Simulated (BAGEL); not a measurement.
**SiH2OF (SMILES O[SiH]F): UHF/def2-SVPD (density fitting with svp-jkfit)**

What is the vertical electron affinity of SiH2OF at UHF/def2-SVPD (density fitting with svp-jkfit)? 

The results are computed with BAGEL 1.2.2.

6 further runs of the same task are left out: 6 set aside as unsound or not needed.

## (1) The molecule

The species is SiH2OF (5 atoms), meant as a doublet with charge 0. As SMILES, `O[SiH]F`. The shape is that of a PBE0-D4/def2-TZVP optimisation. This is one conformer, not always the lowest.

Bond lengths: O1–Si2 1.636 Å, Si2–F3 1.603 Å, O1–H4 0.959 Å, Si2–H5 1.490 Å. Angles: O1–Si2–F3 110.5°, O1–Si2–H5 105.3°, F3–Si2–H5 107.6°, Si2–O1–H4 119.2°.

## (2) A single-point energy at UHF/def2-SVPD (density fitting with svp-jkfit)

File hf.json:

```json
{ "bagel": [

{
  "title": "molecule",
  "basis": "def2-svpd.json",
  "df_basis": "svp-jkfit",
  "angstrom": true,
  "geometry": [
    { "atom": "O", "xyz": [      -0.615200,      -0.884600,      -0.276300 ] },
    { "atom": "Si", "xyz": [       0.283900,       0.245700,       0.493100 ] },
    { "atom": "F", "xyz": [       0.207000,       1.646500,      -0.283100 ] },
    { "atom": "H", "xyz": [      -1.564500,      -0.765100,      -0.338000 ] },
    { "atom": "H", "xyz": [       1.688800,      -0.242600,       0.404400 ] }
  ]
},

{ "title": "uhf", "nopen": 1 },

{ "title": "print", "file": "orbitals.molden", "orbitals": true }

]}
```

The basis set def2-SVPD is read from a file made from the Basis Set Exchange's data (not shown).

Command:

```sh
$ BAGEL_NUM_THREADS=1 BAGEL hf.json > hf.out
```

The log of the run:

```text
* using 1 threads per process

  ===============================================================
  ===============================================================

  *** Geometry ***

  { "atom" : "O", "xyz" : [     -1.162560,     -1.671652,     -0.522131 ] },
  { "atom" : "Si", "xyz" : [      0.536493,      0.464306,      0.931824 ] },
  { "atom" : "F", "xyz" : [      0.391173,      3.111434,     -0.534981 ] },
  { "atom" : "H", "xyz" : [     -2.956477,     -1.445829,     -0.638727 ] },
  { "atom" : "H", "xyz" : [      3.191369,     -0.458448,      0.764205 ] },

  Number of auxiliary basis functions:      318

  Since a DF basis is specified, we compute 2- and 3-index integrals:
    o Being stored without compression. Storage requirement is 0.019 GB

  Number of basis functions:       86
  Number of electrons      :       33

    * METHOD: MOLECULE                             0.09

  *** Open-shell HF ***

  === Nuclear Repulsion ===
   110.1367669093

      * DIIS with orbital gradients will be used.

  === UHF iteration (def2-svpd.json) ===
      0       -463.87047910          0.05801977           0.05
      1       -464.06934683          0.04606075           0.05
      2       -464.16833682          0.02840151           0.05
      3       -464.24110879          0.00168669           0.05
      4       -464.24198481          0.00064420           0.05
      5       -464.24209937          0.00026650           0.05
      6       -464.24214152          0.00009605           0.05
      7       -464.24215268          0.00003144           0.05
      8       -464.24215458          0.00001158           0.05
      9       -464.24215494          0.00000498           0.05
     10       -464.24215498          0.00000222           0.05
     11       -464.24215499          0.00000111           0.05
     12       -464.24215500          0.00000043           0.05
     13       -464.24215500          0.00000016           0.05
     14       -464.24215500          0.00000009           0.05
     15       -464.24215500          0.00000004           0.05
     16       -464.24215500          0.00000002           0.05
     17       -464.24215500          0.00000001           0.05
     18       -464.24215500          0.00000001           0.05
    * SCF iteration converged.

    * S^2 (UHF) is 0.7538

    * Permanent dipole moment:
           (    0.450553,     0.227221,    -0.365969) a.u.

    * METHOD: UHF                                  1.10

    * METHOD: PRINT                                0.02

  ===============================================================
```

It took 1.4 s on 1 thread of Arm Neoverse V1, shared host.

## (3) The singlet anion, same level

File calc.json:

```json
{ "bagel" : [

{
  "title" : "molecule",
  "basis" : "def2-svpd.json",
  "df_basis" : "svp-jkfit",
  "angstrom" : true,
  "geometry" : [
    { "atom" : "O", "xyz" : [   -0.615200,   -0.884600,   -0.276300 ] },
    { "atom" : "Si", "xyz" : [    0.283900,    0.245700,    0.493100 ] },
    { "atom" : "F", "xyz" : [    0.207000,    1.646500,   -0.283100 ] },
    { "atom" : "H", "xyz" : [   -1.564500,   -0.765100,   -0.338000 ] },
    { "atom" : "H", "xyz" : [    1.688800,   -0.242600,    0.404400 ] }
  ]
},
{
  "title" : "hf",
  "charge" : -1
},
{
  "title" : "print",
  "file" : "orbitals.molden",
  "orbitals" : true
}

]}
```

The basis set def2-SVPD is read from a file made from the Basis Set Exchange's data (not shown).

Command:

```sh
$ BAGEL_NUM_THREADS=1 BAGEL calc.json > calc.out
```

The log of the run:

```text
* using 1 threads per process

  ===============================================================
  ===============================================================

  *** Geometry ***

  { "atom" : "O", "xyz" : [     -1.162560,     -1.671652,     -0.522131 ] },
  { "atom" : "Si", "xyz" : [      0.536493,      0.464306,      0.931824 ] },
  { "atom" : "F", "xyz" : [      0.391173,      3.111434,     -0.534981 ] },
  { "atom" : "H", "xyz" : [     -2.956477,     -1.445829,     -0.638727 ] },
  { "atom" : "H", "xyz" : [      3.191369,     -0.458448,      0.764205 ] },

  Number of auxiliary basis functions:      318

  Since a DF basis is specified, we compute 2- and 3-index integrals:
    o Being stored without compression. Storage requirement is 0.019 GB

  Number of basis functions:       86
  Number of electrons      :       33

    * METHOD: MOLECULE                             0.09

  *** RHF ***

  === Nuclear Repulsion ===
   110.1367669093

      * DIIS with orbital gradients will be used.

  === RHF iteration (def2-svpd.json) ===
      0       -463.82782676          0.03010614           0.03
      1       -464.03102986          0.02444352           0.03
      2       -464.21917689          0.00193936           0.03
      3       -464.22255494          0.00042456           0.03
      4       -464.22288861          0.00019622           0.03
      5       -464.22294259          0.00008517           0.03
      6       -464.22295320          0.00002246           0.03
      7       -464.22295388          0.00000713           0.03
      8       -464.22295396          0.00000287           0.03
      9       -464.22295397          0.00000125           0.03
     10       -464.22295397          0.00000055           0.03
     11       -464.22295397          0.00000024           0.03
     12       -464.22295397          0.00000012           0.03
     13       -464.22295397          0.00000003           0.03
     14       -464.22295397          0.00000001           0.03
     15       -464.22295397          0.00000000           0.03
    * SCF iteration converged.

    * Permanent dipole moment:
           (    0.525292,     0.159777,     1.468525) a.u.

    * METHOD: HF                                   0.52

    * METHOD: PRINT                                0.02

  ===============================================================
```

It took 0.8 s on 1 thread of Arm Neoverse V1, shared host.

## (4) Outcome

Level: UHF/def2-SVPD (density fitting with svp-jkfit).

| quantity | value |
| --- | --- |
| doublet SiH2OF: total energy | -464.24216 Eh |
| doublet SiH2OF: dipole moment | 1.58 D |
| doublet SiH2OF: ⟨S²⟩ | 0.754 |
| singlet anion: total energy | -464.22295 Eh |
| singlet anion: HOMO energy | -0.53 eV |
| singlet anion: LUMO energy | 6.57 eV |
| singlet anion: HOMO–LUMO gap (to an unbound level, set by the basis) | 7.10 eV |
| vertical electron affinity (to the singlet anion) | -0.522 eV |

**Reading.** The anion lies 0.52 eV (12.0 kcal/mol) above the neutral: the electron isn't bound at this level, and such a value depends on the basis. Hartree–Fock misses the correlation that binds many anions.
